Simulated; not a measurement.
System: sum formula AlH2Cl, net charge 0, singlet state. SMILES: [AlH2][Cl]
Structure (B3LYP-D3(BJ)/def2-TZVP minimum search):
```
Al
H 1 1.5693
H 1 1.5693 2 124.90
Cl 1 2.1060 2 117.55 3 -180.00
```


Quantity: enthalpy of formation at 298 K (from the atomisation energy, B3LYP-D3(BJ)/def2-TZVP harmonic zero-point and thermal terms from the program, and the atoms' enthalpies of formation in the G2/97 table; no spin-orbit terms, and no core term in the frozen-core levels), in eV. Cores are frozen in the correlated levels unless marked. Open shells are spin-unrestricted. No spin-orbit coupling. Non-relativistic. The coupled-cluster limit lacks core correlation, which all-electron functionals hold. CBS marks a two-point X^-3 extrapolation of the correlation energy; Hartree-Fock from the larger set (for Q and 5 zeta extrapolated as (X+1)exp(-9√X)).

```csv
level,program,enthalpy of formation at 298 K (eV)
HF/cc-pV(T+d)Z,unnamed code,0.97
```

Task: What does CCSD(T)/CBS(cc-pV(Q+d)Z,cc-pV(5+d)Z) give?

Result: -1.37 eV, so HF/cc-pV(T+d)Z differs from it by 2.34 eV.
